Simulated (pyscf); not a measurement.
F–GeH₃ (SMILES [F][GeH3]) + H₂O (SMILES O) → HO–GeH₃ (SMILES [OH][GeH3]) + HF (SMILES F), a four-centre exchange (singlet surface; F–Ge, H–O broken, Ge–O, F–H formed). Structures and frequencies: ωB97X-D3(BJ)/def2-SVP in PySCF. Correlated levels are frozen-core, on RHF or UHF. ΔMP2 is the change of the MP2 total energy from the triple- to the quadruple-zeta basis. Energies in kJ/mol from the separated reactants.

Small-basis levels: PySCF, no dispersion term, spherical d functions. AM1 to PM7: differences of heats of formation from MOPAC. GFN2-xTB: tblite. Cost: rough CPU time at the saddle relative to B3LYP/6-31G*+LANL2DZ, from one job on a shared machine.

```
level                             barrier  reaction energy        cost
--------------------------------  -------  ---------------  ----------
HF/STO-3G                           131.0            +27.3        0.09
MP2/6-31G*+LANL2DZ                   79.7            +54.4         0.1
B3LYP/STO-3G                        -12.7            +41.9         0.9
M06-2X/6-31G*+LANL2DZ                61.4            +46.5           2
PBE/def2-SVP                         38.8            +42.9           3
GFN2-xTB                             73.0            +69.1           –
AM1                                 169.4            -11.1           –
PM3                                 189.9             -8.4           –
PM7                                 117.9            -22.8           –
CCSD(T)/def2-TZVPP + ΔMP2(QZVPP)     92.9            +32.7           –
```

Against the last row the barrier runs from -105.6 (B3LYP/STO-3G) to +97.0 kJ/mol (PM3). At B3LYP/STO-3G, PBE/def2-SVP this geometry lies under one side, so the entry may be no barrier of that level: it is a single point on another level's saddle. CCSD(T)/def2-TZVPP + ΔMP2(QZVPP) has limits of its own. On the reactant side the descent ends in a complex, 21.8 kJ/mol under the separated species and 103.8 kJ/mol under the saddle at ωB97X-D3(BJ)/def2-TZVP. On the product side the descent ends in a bound adduct, 41.6 kJ/mol under the separated species and 87.1 kJ/mol under the saddle at ωB97X-D3(BJ)/def2-TZVP. At ωB97X-D3(BJ) the barrier from the zero used here is 82.0 kJ/mol. One saddle was located; it need not be the lowest between these sides. The CCSD(T) − MP2 part came from the unnamed code, without density fitting, on the same reference. The frozen core leaves the outer d or s,p core shells of the metals and heavy elements correlated in the MP2 and CC values, and def2-TZVPP describes them poorly, which can shift differences by a few kcal/mol. In the def2 sets elements up to Kr have no core potential.
